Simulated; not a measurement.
One start relaxed at several levels (unnamed code in 6-31G; correlated levels with the program's default frozen cores; HF unrestricted, PBE unrestricted, MP2 restricted, CCSD(T) restricted, FCI restricted): hydrogen isocyanide, multiplicity 1.

```xyz
3

C      1.0974     0.1696    -0.0095
N     -0.0588    -0.0114    -0.0071
H     -1.0386    -0.1582     0.0165
```
Charge 0, spin multiplicity 1.

FCI started from a stationary point reached with frozen-core CCSD(T)/6-31G. Bonds are judged by distance (1.2 times the sum of covalent radii, 1.32 for bridging hydrogen, 1.5 where pieces are held stiffly; atoms across a flat four-ring of two O, N, S or halogen bridges, and doubly bridged s-block atoms, are not joined).

```csv
level,first stationary point,lowering from it (kcal/mol),final structure,point group,C–N bonds (Å),N–H bonds (Å),lowest mode (cm⁻¹),"rough cost (core-s, shared machine)"
HF,minimum,0.0,same bonds,C∞v,1.165,0.980,658,3
PBE,minimum,0.0,same bonds,C∞v,1.198,1.007,568,5
MP2,minimum,0.0,same bonds,C∞v,1.203,1.003,514,3
CCSD(T),minimum,0.0,same bonds,C∞v,1.201,1.004,498,6
FCI,minimum,0.0,same bonds,C∞v,…,1.004,…,3000 (from a pre-relaxed start)
```

Q: Estimate the withheld FCI entries.

A: 
- FCI, C–N bonds (Å): 1.202
- FCI, lowest mode (cm⁻¹): 496

No other multiplicity that converged ends lower.
HF, PBE: At the end point <S²> = 0.00.
FCI: Full CI is exact only within this basis and frozen core, and gives the lowest state of the symmetry of its starting determinant.
